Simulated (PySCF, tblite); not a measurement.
# C3H4O2: Lewis adducts, NMR shifts

What do calculations give for the Lewis adducts, NMR shifts of C3H4O2 (`C=COC=O`)?

Computed with tblite 0.8.0 and PySCF 2.14.0 and routines of our own; the level stands in each step. Atoms count from 0.

## 1. The system as given

9 atoms, charge 0, multiplicity 1; geometry from: start built from the parent or by distance geometry.

## 2. Optimising the geometry with GFN2-xTB

The job: settings as JSON, then the geometry in Å.

```
{"job": {"kind": "relax", "xc": "GFN2-xTB", "basis": "xTB"}, "charge": 0, "multiplicity": 1}
C     -1.684900     0.481500     0.168500
C     -0.536700    -0.135500     0.151400
O      0.686800     0.538900     0.374000
C      1.802600    -0.198900     0.328800
O      1.901600    -1.423100     0.191600
H     -1.773600     1.558100     0.317600
H     -2.624500    -0.053900     0.009100
H     -0.417700    -1.203500     0.030300
H      2.673600     0.448300     0.514600
```

Command:

```
> OMP_NUM_THREADS=1 python redox_run.py task.json out
```

The driver reads the jobs from task.json and runs them one after another.

The program printed:

```text
step      E/eV     max force
  0    -450.38386    3.106
  1    -450.40690    3.739
  2    -450.48687    0.523
  3    -450.49181    0.455
  4    -450.49604    0.173
  5    -450.49847    0.142
  6    -450.50004    0.101
  7    -450.50097    0.089
  8    -450.50165    0.076
  9    -450.50207    0.069
 10    -450.50235    0.054
 11    -450.50257    0.050
 12    -450.50281    0.047
 13    -450.50308    0.068
 14    -450.50335    0.065
 15    -450.50358    0.039
 16    -450.50376    0.046
 17    -450.50392    0.042
 18    -450.50404    0.034
 19    -450.50411    0.021
 20    -450.50414    0.020
 21    -450.50417    0.017
 22    -450.50420    0.017
 23    -450.50423    0.015
 24    -450.50425    0.010
```

Along the way:

| step | energy from step 0 (eV) | largest force (eV/Å) |
| --- | --- | --- |
| 0 | 0.0000 | 3.1061 |
| 1 | -0.0230 | 3.7394 |
| 2 | -0.1030 | 0.5233 |
| 3 | -0.1079 | 0.4552 |
| 4 | -0.1122 | 0.1734 |
| 5 | -0.1146 | 0.1421 |
| 6 | -0.1162 | 0.1005 |
| 7 | -0.1171 | 0.0889 |
| 8 | -0.1178 | 0.0761 |
| 9 | -0.1182 | 0.0685 |
| 10 | -0.1185 | 0.0539 |
| 11 | -0.1187 | 0.0500 |
| 12 | -0.1189 | 0.0469 |
| 13 | -0.1192 | 0.0679 |
| 14 | -0.1195 | 0.0645 |
| 15 | -0.1197 | 0.0394 |
| 16 | -0.1199 | 0.0456 |
| 17 | -0.1201 | 0.0425 |
| 18 | -0.1202 | 0.0345 |
| 19 | -0.1202 | 0.0206 |
| 20 | -0.1203 | 0.0203 |
| 21 | -0.1203 | 0.0166 |
| 22 | -0.1203 | 0.0171 |
| 23 | -0.1204 | 0.0148 |
| 24 | -0.1204 | 0.0097 |

Close pairs (by a distance rule), those that changed most:

| bond | before (Å) | after (Å) | change (Å) |
| --- | --- | --- | --- |
| C3–O4 | 1.236 | 1.194 | -0.042 |
| C1–O2 | 1.415 | 1.381 | -0.033 |
| C0–H6 | 1.093 | 1.073 | -0.020 |
| C0–C1 | 1.304 | 1.319 | +0.015 |
| C0–H5 | 1.090 | 1.075 | -0.015 |
| O2–C3 | 1.338 | 1.328 | -0.010 |
| C3–H8 | 1.101 | 1.103 | +0.002 |
| C1–H7 | 1.081 | 1.083 | +0.001 |

The end geometry stands in the next job.

## 3. Infrared spectrum with GFN2-xTB

The job: settings as JSON, then the geometry in Å.

```
{"job": {"kind": "ir", "xc": "GFN2-xTB", "basis": "xTB"}, "charge": 0, "multiplicity": 1}
C     -1.676989     0.489385     0.167381
C     -0.530841    -0.163138     0.163420
O      0.665116     0.500643     0.355671
C      1.789736    -0.206389     0.346701
O      1.897923    -1.384931     0.187649
H     -1.714965     1.553524     0.317828
H     -2.603745    -0.030382     0.017049
H     -0.431919    -1.231197     0.017491
H      2.632808     0.484473     0.512645
```

The program printed:

```text
mode    cm-1     km/mol
  1      92.2      1.56
  2     222.6      9.23
  3     307.8     23.85
  4     415.4      1.83
  5     692.2      4.74
  6     757.2     16.88
  7     859.3     11.31
  8     883.4      4.73
  9     935.1      7.76
 10    1003.5     34.18
 11    1110.2     32.05
 12    1157.2    420.44
 13    1265.6      4.39
 14    1355.3     14.35
 15    1365.2      1.07
 16    1696.1     22.49
 17    1784.2    589.37
 18    2840.1     84.96
 19    3062.4     10.48
 20    3130.1      2.43
 21    3171.8     12.64
ZPE 168.117  H(298)-E 184.519  G(298)-E 94.131 kJ/mol  S 303.16 J/(mol K)
```

The strongest bands and the atoms that carry them (share of the mass-weighted mode):

| cm⁻¹ | km/mol | atoms |
| --- | --- | --- |
| 308 | 23.9 | H8 28 %, O2 25 %, C3 25 % |
| 757 | 16.9 | C3 38 %, O2 26 %, O4 20 % |
| 1004 | 34.2 | H7 50 %, H5 41 % |
| 1110 | 32.0 | C1 31 %, O2 21 %, H5 12 %, H6 10 % |
| 1157 | 420.4 | O2 52 %, C3 32 % |
| 1696 | 22.5 | C1 49 %, C0 43 % |
| 1784 | 589.4 | C3 59 %, O4 39 % |
| 2840 | 85.0 | H8 93 % |

## 4. Relaxing the molecule at PBE0-D3(BJ)/ma-def2-SVP

The job, as its differences from that of step 3:

```diff
@@ -1,2 +1,2 @@
-{"job": {"kind": "ir", "xc": "GFN2-xTB", "basis": "xTB"}, "charge": 0, "multiplicity": 1}
+{"job": {"xc": "PBE0", "basis": "ma-def2-SVP", "d3": "d3bj", "grid": 1, "kind": "geom"}, "charge": 0, "multiplicity": 1}
 C     -1.676989     0.489385     0.167381
```

The program printed:

```text
step   0  E = -266.66212541  max force = 0.015677
step   1  E = -266.66303802  max force = 0.004007
step   2  E = -266.66306970  max force = 0.000711
step   3  E = -266.66307284  max force = 0.000386
optimisation converged
```

It took 12 s on 1 thread of Arm Neoverse V2, shared host.

Step by step:

| step | energy from step 0 (eV) | largest force component (eV/Å) |
| --- | --- | --- |
| 0 | 0.0000 | 0.8061 |
| 1 | -0.0248 | 0.2060 |
| 2 | -0.0257 | 0.0366 |
| 3 | -0.0258 | 0.0198 |

Distances of close pairs at the start and the end, largest changes first:

| bond | before (Å) | after (Å) | change (Å) |
| --- | --- | --- | --- |
| C0–H6 | 1.073 | 1.090 | +0.017 |
| C0–H5 | 1.075 | 1.092 | +0.016 |
| O2–C3 | 1.328 | 1.343 | +0.014 |
| C0–C1 | 1.319 | 1.329 | +0.010 |
| C1–H7 | 1.083 | 1.093 | +0.010 |
| C1–O2 | 1.381 | 1.374 | -0.007 |
| C3–H8 | 1.103 | 1.107 | +0.005 |
| C3–O4 | 1.194 | 1.196 | +0.001 |

The final coordinates are the input of the step that follows.

| at the end point | value |
| --- | --- |
| point group (found at 0.08 Å tolerance) | Cs |
| rotational constants (GHz, main isotopes) | 21.059, 3.169, 2.754 |
| dipole moment (D) | 1.70 |

## 5. Harmonic vibrations (C3H4O2): PBE0-D3(BJ)/ma-def2-SVP

The job: settings as JSON, then the geometry in Å.

```
{"job": {"xc": "PBE0", "basis": "ma-def2-SVP", "d3": "d3bj", "grid": 2, "kind": "hessian"}, "charge": 0, "multiplicity": 1}
C     -1.689551     0.467884     0.153058
C     -0.529603    -0.180967     0.159385
O      0.643083     0.505807     0.363197
C      1.801551    -0.172722     0.361839
O      1.923732    -1.350684     0.198290
H     -1.739568     1.547644     0.307212
H     -2.614349    -0.086011    -0.009017
H     -0.410255    -1.256950     0.011639
H      2.632002     0.538411     0.537810
```

The program printed:

```text
coarse grid: 7912 points
cycle   1  E = -266.4836620509  dE =  7.985e-01  |g| = 8.015e-01  |ddm| = 3.479e+00
cycle   2  E = -266.1412960192  dE =  3.424e-01  |g| = 1.549e+00  |ddm| = 2.391e+00
cycle   3  E = -266.6015655621  dE = -4.603e-01  |g| = 2.411e-01  |ddm| = 1.799e+00
cycle   4  E = -266.6121655481  dE = -1.060e-02  |g| = 7.384e-02  |ddm| = 2.658e-01
cycle   5  E = -266.6131315508  dE = -9.660e-04  |g| = 1.271e-02  |ddm| = 5.816e-02
cycle   6  E = -266.6131650937  dE = -3.354e-05  |g| = 4.788e-03  |ddm| = 1.759e-02
cycle   7  E = -266.6131702480  dE = -5.154e-06  |g| = 1.693e-03  |ddm| = 5.700e-03
final grid: 77528 points
cycle   8  E = -266.6630703335  dE = -5.039e-06  |g| = 1.168e-02  |ddm| = 3.147e-02
cycle   9  E = -266.6630272946  dE =  4.304e-05  |g| = 1.890e-02  |ddm| = 2.508e-02
cycle  10  E = -266.6630964565  dE = -6.916e-05  |g| = 1.795e-03  |ddm| = 1.665e-02
cycle  11  E = -266.6630970784  dE = -6.220e-07  |g| = 3.190e-04  |ddm| = 1.632e-03
cycle  12  E = -266.6630970975  dE = -1.910e-08  |g| = 1.047e-04  |ddm| = 3.820e-04
cycle  13  E = -266.6630970998  dE = -2.262e-09  |g| = 3.930e-05  |ddm| = 1.321e-04
cycle  14  E = -266.6630971001  dE = -3.628e-10  |g| = 9.269e-06  |ddm| = 4.272e-05
cycle  15  E = -266.6630971001  dE = -2.285e-11  |g| = 2.274e-06  |ddm| = 1.267e-05
converged SCF energy = -266.6630971001

mode    cm-1
  1      90.0
  2     245.2
  3     308.3
  4     443.3
  5     730.4
  6     816.0
  7     894.6
  8     905.2
  9     996.0
 10    1033.3
 11    1148.6
 12    1254.5
 13    1308.3
 14    1390.2
 15    1408.0
 16    1741.0
 17    1867.9
 18    3096.9
 19    3191.5
 20    3240.8
 21    3305.6
ZPE 175.945  H(298)-E 192.010  G(298)-E 102.173 kJ/mol  S 301.32 J/(mol K)
```

Wall time 2.1 min (1 thread of Arm Neoverse V2, shared host); peak memory 1.6 GiB.

Zero-point energy 175.94 kJ/mol (xTB gave 168.12).

## 6. Optimising the geometry with GFN2-xTB

This step treats CH3−, `[CH3-]`.

The job: settings as JSON, then the geometry in Å.

```
{"job": {"kind": "relax", "xc": "GFN2-xTB", "basis": "xTB"}, "charge": -1, "multiplicity": 1}
C      0.027200     0.007900     0.267000
H      1.023800    -0.155000    -0.116000
H     -0.617000    -0.825100    -0.083400
H     -0.413600     0.981800    -0.113400
```

The program printed:

```text
step      E/eV     max force
  0    -101.02231    2.180
  1    -101.10069    1.383
  2    -101.16277    0.484
  3    -101.17135    0.432
  4    -101.17814    0.217
  5    -101.18012    0.077
  6    -101.18028    0.037
  7    -101.18031    0.011
  8    -101.18032    0.006
```

The steps of the relaxation:

| step | energy from step 0 (eV) | largest force (eV/Å) |
| --- | --- | --- |
| 0 | 0.0000 | 2.1802 |
| 1 | -0.0784 | 1.3834 |
| 2 | -0.1405 | 0.4838 |
| 3 | -0.1490 | 0.4321 |
| 4 | -0.1558 | 0.2173 |
| 5 | -0.1578 | 0.0771 |
| 6 | -0.1580 | 0.0373 |
| 7 | -0.1580 | 0.0106 |
| 8 | -0.1580 | 0.0057 |

Close pairs (by a distance rule), those that changed most:

| bond | before (Å) | after (Å) | change (Å) |
| --- | --- | --- | --- |
| C0–H1 | 1.080 | 1.146 | +0.066 |
| C0–H2 | 1.110 | 1.146 | +0.036 |
| C0–H3 | 1.135 | 1.146 | +0.011 |

The next job starts from the end point, and lists it.

## 7. Vibrational analysis with GFN2-xTB

The job: settings as JSON, then the geometry in Å.

```
{"job": {"kind": "ir", "xc": "GFN2-xTB", "basis": "xTB"}, "charge": -1, "multiplicity": 1}
C      0.011892     0.008874     0.369951
H      1.020904    -0.134785    -0.154118
H     -0.622212    -0.813711    -0.114189
H     -0.390116     0.949167    -0.147352
```

The program printed:

```text
mode    cm-1     km/mol
  1    1317.2     37.16
  2    1605.1     87.76
  3    1605.7     87.93
  4    2337.7   1009.11
  5    2337.9   1008.14
  6    2465.8     84.13
ZPE 69.799  H(298)-E 79.759  G(298)-E 22.021 kJ/mol  S 193.66 J/(mol K)
```

Which atoms move in the most intense modes:

| cm⁻¹ | km/mol | atoms |
| --- | --- | --- |
| 1317 | 37.2 | H3 27 %, H1 27 %, H2 27 %, C0 18 % |
| 1605 | 87.8 | H3 43 %, H1 39 %, H2 10 % |
| 1606 | 87.9 | H2 52 %, H1 23 %, H3 19 % |
| 2338 | 1009.1 | H1 56 %, H3 32 % |
| 2338 | 1008.1 | H2 57 %, H3 30 % |
| 2466 | 84.1 | H2 33 %, H3 33 %, H1 33 % |

## 8. Geometry optimisation at PBE0-D3(BJ)/ma-def2-SVP

This step treats CH3−, `[CH3-]`.

The job: settings as JSON, then the geometry in Å.

```
{"job": {"xc": "PBE0", "basis": "ma-def2-SVP", "d3": "d3bj", "grid": 1, "kind": "geom"}, "charge": -1, "multiplicity": 1}
C      0.011892     0.008874     0.369951
H      1.020904    -0.134785    -0.154118
H     -0.622212    -0.813711    -0.114189
H     -0.390116     0.949167    -0.147352
```

The program printed:

```text
step   0  E = -39.74743337  max force = 0.028037
step   1  E = -39.74916749  max force = 0.012588
step   2  E = -39.74984340  max force = 0.004547
step   3  E = -39.74999671  max force = 0.002088
step   4  E = -39.75001481  max force = 0.000865
step   5  E = -39.75001674  max force = 0.000125
optimisation converged
```

It took 1 s on 1 thread of Arm Neoverse V2, shared host.

Along the way:

| step | energy from step 0 (eV) | largest force component (eV/Å) |
| --- | --- | --- |
| 0 | 0.0000 | 1.4417 |
| 1 | -0.0472 | 0.6473 |
| 2 | -0.0656 | 0.2338 |
| 3 | -0.0698 | 0.1074 |
| 4 | -0.0702 | 0.0445 |
| 5 | -0.0703 | 0.0064 |

Close pairs (by a distance rule), those that changed most:

| bond | before (Å) | after (Å) | change (Å) |
| --- | --- | --- | --- |
| C0–H3 | 1.146 | 1.112 | -0.034 |
| C0–H1 | 1.146 | 1.112 | -0.034 |
| C0–H2 | 1.146 | 1.112 | -0.034 |

The final coordinates are the input of the step that follows.

| at the end point | value |
| --- | --- |
| point group (found at 0.08 Å tolerance) | C3v |
| rotational constants (GHz, main isotopes) | 252.2, 251.9, 153.6 |

## 9. Harmonic vibrations (CH3−): PBE0-D3(BJ)/ma-def2-SVP

The job: settings as JSON, then the geometry in Å.

```
{"job": {"xc": "PBE0", "basis": "ma-def2-SVP", "d3": "d3bj", "grid": 2, "kind": "hessian"}, "charge": -1, "multiplicity": 1}
C      0.132473    -0.101303     0.226832
H      0.872309    -0.010293    -0.598983
H     -0.683927    -0.781647    -0.101811
H     -0.300412     0.903247     0.428426
```

The program printed:

```text
coarse grid: 2952 points
cycle   1  E = -39.6300159386  dE = -1.044e-01  |g| = 5.493e-01  |ddm| = 1.601e+00
cycle   2  E = -39.3359456765  dE =  2.941e-01  |g| = 1.016e+00  |ddm| = 2.922e+00
cycle   3  E = -39.7426731596  dE = -4.067e-01  |g| = 4.022e-02  |ddm| = 2.512e+00
cycle   4  E = -39.7435272893  dE = -8.541e-04  |g| = 8.000e-03  |ddm| = 1.727e-01
cycle   5  E = -39.7435428731  dE = -1.558e-05  |g| = 2.680e-03  |ddm| = 1.109e-02
cycle   6  E = -39.7435450008  dE = -2.128e-06  |g| = 7.346e-04  |ddm| = 3.839e-03
final grid: 27328 points
cycle   7  E = -39.7500081730  dE = -2.566e-06  |g| = 3.184e-03  |ddm| = 9.447e-03
cycle   8  E = -39.7500023860  dE =  5.787e-06  |g| = 5.374e-03  |ddm| = 8.905e-03
cycle   9  E = -39.7500113056  dE = -8.920e-06  |g| = 5.188e-05  |ddm| = 5.908e-03
cycle  10  E = -39.7500113081  dE = -2.477e-09  |g| = 1.952e-05  |ddm| = 2.224e-04
cycle  11  E = -39.7500113084  dE = -2.870e-10  |g| = 3.877e-06  |ddm| = 9.113e-05
cycle  12  E = -39.7500113084  dE = -1.455e-11  |g| = 8.003e-07  |ddm| = 1.861e-05
converged SCF energy = -39.7500113084

mode    cm-1
  1     792.4
  2    1402.7
  3    1403.3
  4    2930.6
  5    3040.5
  6    3042.0
ZPE 75.434  H(298)-E 85.600  G(298)-E 27.813 kJ/mol  S 193.82 J/(mol K)
```

It took 2.7 s on 1 thread of Arm Neoverse V2, shared host.

Zero-point energy 75.43 kJ/mol (xTB gave 69.80).

## 10. Single point (C3H4O2): wB97X-D3(BJ)/ma-def2-TZVP

Geometry: PBE0-D3(BJ)/ma-def2-SVP.

The job: settings as JSON, then the geometry in Å.

```
{"job": {"kind": "sp", "xc": "wB97X", "basis": "ma-def2-TZVP", "d3": "d3bj", "grid": 2}, "charge": 0, "multiplicity": 1}
C     -1.689551     0.467884     0.153058
C     -0.529603    -0.180967     0.159385
O      0.643083     0.505807     0.363197
C      1.801551    -0.172722     0.361839
O      1.923732    -1.350684     0.198290
H     -1.739568     1.547644     0.307212
H     -2.614349    -0.086011    -0.009017
H     -0.410255    -1.256950     0.011639
H      2.632002     0.538411     0.537810
```

The program printed:

```text
coarse grid: 7912 points
cycle   1  E = -267.1737057526  dE =  9.468e-01  |g| = 9.017e-01  |ddm| = 2.267e+00
cycle   2  E = -267.0967173529  dE =  7.699e-02  |g| = 1.188e+00  |ddm| = 1.394e+00
cycle   3  E = -267.3312115525  dE = -2.345e-01  |g| = 1.245e-01  |ddm| = 8.241e-01
cycle   4  E = -267.3333989957  dE = -2.187e-03  |g| = 6.197e-02  |ddm| = 1.018e-01
cycle   5  E = -267.3340703961  dE = -6.714e-04  |g| = 8.687e-03  |ddm| = 4.314e-02
cycle   6  E = -267.3340939485  dE = -2.355e-05  |g| = 4.102e-03  |ddm| = 1.424e-02
cycle   7  E = -267.3340988223  dE = -4.874e-06  |g| = 1.296e-03  |ddm| = 4.899e-03
final grid: 77528 points
cycle   8  E = -267.3307342019  dE = -3.536e-05  |g| = 6.324e-03  |ddm| = 4.697e-02
cycle   9  E = -267.3307333265  dE =  8.754e-07  |g| = 6.738e-03  |ddm| = 6.258e-03
cycle  10  E = -267.3307404016  dE = -7.075e-06  |g| = 3.511e-04  |ddm| = 3.422e-03
cycle  11  E = -267.3307404216  dE = -2.004e-08  |g| = 2.600e-04  |ddm| = 3.988e-04
cycle  12  E = -267.3307404337  dE = -1.211e-08  |g| = 6.321e-05  |ddm| = 2.263e-04
cycle  13  E = -267.3307404349  dE = -1.152e-09  |g| = 2.702e-05  |ddm| = 6.998e-05
converged SCF energy = -267.3307404349
```

Wall time 6.7 s (1 thread of Arm Neoverse V2, shared host); peak memory 0.8 GiB.

## 11. Relaxing the molecule with GFN2-xTB

This step treats C3H5O2−, `C=COC[O-]`.

The job: settings as JSON, then the geometry in Å.

```
{"job": {"kind": "relax", "xc": "GFN2-xTB", "basis": "xTB"}, "charge": -1, "multiplicity": 1}
C     -1.673300     0.461800     0.147800
C     -0.540300    -0.172300     0.136400
O      0.660500     0.498200     0.366400
C      1.799100    -0.158100     0.341200
O      1.920500    -1.354500     0.209600
H     -1.750600     1.545900     0.298400
H     -2.613900    -0.080200    -0.020000
H     -0.398800    -1.247900     0.016700
H      2.641000     0.531600     0.536600
H      1.624700    -0.451100     1.421400
```

The program printed:

```text
step      E/eV     max force
  0    -465.59282   12.950
  1    -467.89486    6.065
  2    -468.77088    3.482
  3    -469.32814    1.328
  4    -469.44117    1.465
  5    -469.51348    0.305
  6    -469.52200    0.294
  7    -469.52800    0.219
  8    -469.53311    0.174
  9    -469.53606    0.226
 10    -469.54086    0.333
 11    -469.54630    0.333
 12    -469.55154    0.194
 13    -469.55476    0.152
 14    -469.55677    0.125
 15    -469.55870    0.166
 16    -469.56096    0.154
 17    -469.56322    0.157
 18    -469.56522    0.145
 19    -469.56716    0.176
 20    -469.56960    0.209
 21    -469.57294    0.204
 22    -469.57681    0.212
 23    -469.58004    0.160
 24    -469.58218    0.124
 25    -469.58368    0.122
 26    -469.58483    0.100
 27    -469.58567    0.103
 28    -469.58644    0.087
 29    -469.58745    0.103
 30    -469.58893    0.116
 31    -469.59091    0.152
 32    -469.59311    0.157
 33    -469.59498    0.130
 34    -469.59646    0.153
 35    -469.59771    0.126
 36    -469.59916    0.103
 37    -469.60071    0.131
 38    -469.60241    0.140
 39    -469.60414    0.141
 40    -469.60600    0.135
 41    -469.60738    0.100
 42    -469.60840    0.077
 43    -469.60914    0.071
 44    -469.60960    0.074
 45    -469.61001    0.083
 46    -469.61031    0.049
 47    -469.61066    0.038
 48    -469.61079    0.036
 49    -469.61098    0.039
 50    -469.61110    0.042
 51    -469.61129    0.042
 52    -469.61151    0.037
 53    -469.61177    0.046
 54    -469.61197    0.040
 55    -469.61214    0.041
 56    -469.61228    0.050
 57    -469.61243    0.034
 58    -469.61258    0.038
 59    -469.61273    0.042
 60    -469.61287    0.038
 61    -469.61299    0.028
 62    -469.61310    0.028
 63    -469.61317    0.021
 64    -469.61322    0.019
 65    -469.61325    0.016
 66    -469.61328    0.019
 67    -469.61330    0.014
 68    -469.61331    0.004
```

Relaxation path: (not every step is listed)

| step | energy from step 0 (eV) | largest force (eV/Å) |
| --- | --- | --- |
| 0 | 0.0000 | 12.9504 |
| 1 | -2.3020 | 6.0655 |
| 2 | -3.1781 | 3.4817 |
| 3 | -3.7353 | 1.3283 |
| 4 | -3.8483 | 1.4651 |
| 5 | -3.9207 | 0.3055 |
| 6 | -3.9292 | 0.2944 |
| 7 | -3.9352 | 0.2188 |
| 8 | -3.9403 | 0.1742 |
| 13 | -3.9619 | 0.1518 |
| 18 | -3.9724 | 0.1454 |
| 23 | -3.9872 | 0.1604 |
| 28 | -3.9936 | 0.0874 |
| 33 | -4.0022 | 0.1303 |
| 38 | -4.0096 | 0.1399 |
| 43 | -4.0163 | 0.0714 |
| 48 | -4.0180 | 0.0362 |
| 53 | -4.0189 | 0.0456 |
| 58 | -4.0198 | 0.0376 |
| 63 | -4.0204 | 0.0208 |
| 64 | -4.0204 | 0.0189 |
| 65 | -4.0204 | 0.0156 |
| 66 | -4.0205 | 0.0190 |
| 67 | -4.0205 | 0.0140 |
| 68 | -4.0205 | 0.0037 |

Distances of close pairs at the start and the end, largest changes first:

| bond | before (Å) | after (Å) | change (Å) |
| --- | --- | --- | --- |
| O2–C3 | 1.314 | 1.618 | +0.304 |
| C1–O2 | 1.394 | 1.312 | -0.082 |
| C3–O4 | 1.210 | 1.252 | +0.042 |
| C0–C1 | 1.298 | 1.334 | +0.035 |
| C3–H8 | 1.106 | 1.131 | +0.025 |
| C0–H6 | 1.098 | 1.077 | -0.022 |
| C0–H5 | 1.097 | 1.078 | -0.019 |
| C1–H7 | 1.091 | 1.097 | +0.005 |

The final coordinates are the input of the step that follows.

## 12. Harmonic vibrations with GFN2-xTB

The job: settings as JSON, then the geometry in Å.

```
{"job": {"kind": "ir", "xc": "GFN2-xTB", "basis": "xTB"}, "charge": -1, "multiplicity": 1}
C     -1.744937     0.470055     0.070349
C     -0.520294    -0.047750     0.177187
O      0.532500     0.568869     0.659720
C      1.867786    -0.344842     0.646304
O      1.712084    -1.498511     0.186187
H     -1.970959     1.475991     0.386417
H     -2.554741    -0.110174    -0.338770
H     -0.313114    -1.073644    -0.149887
H      2.531004     0.371873     0.075195
H      2.129575    -0.238532     1.741760
```

The program printed:

```text
mode    cm-1     km/mol
  1     103.6     10.38
  2     173.5      9.33
  3     218.2     16.40
  4     338.0     89.63
  5     565.3    289.86
  6     625.4      1.66
  7     678.9     13.03
  8     701.9     23.82
  9     987.8     74.96
 10    1010.9     14.80
 11    1040.2     35.56
 12    1196.5    234.54
 13    1226.8     23.20
 14    1297.4     75.13
 15    1328.1     48.16
 16    1418.0     96.83
 17    1444.5    181.98
 18    1539.9    280.94
 19    1693.0    277.32
 20    2352.1    480.55
 21    2519.5    391.42
 22    2889.5     33.64
 23    3075.2     69.86
 24    3093.8    137.89
ZPE 188.519  H(298)-E 206.252  G(298)-E 112.884 kJ/mol  S 313.16 J/(mol K)
```

Which atoms move in the most intense modes:

| cm⁻¹ | km/mol | atoms |
| --- | --- | --- |
| 565 | 289.9 | C3 40 %, O2 23 %, C1 11 % |
| 1196 | 234.5 | C1 33 %, O2 15 %, H5 12 %, H8 12 % |
| 1444 | 182.0 | O4 33 %, C3 25 %, H9 13 %, H8 13 % |
| 1540 | 280.9 | H9 33 %, H8 33 %, C3 28 % |
| 1693 | 277.3 | C1 55 %, C0 35 % |
| 2352 | 480.6 | H9 46 %, H8 46 % |
| 2520 | 391.4 | H8 49 %, H9 49 % |
| 3094 | 137.9 | H6 67 %, H5 23 % |

[end of part 1 of 3]
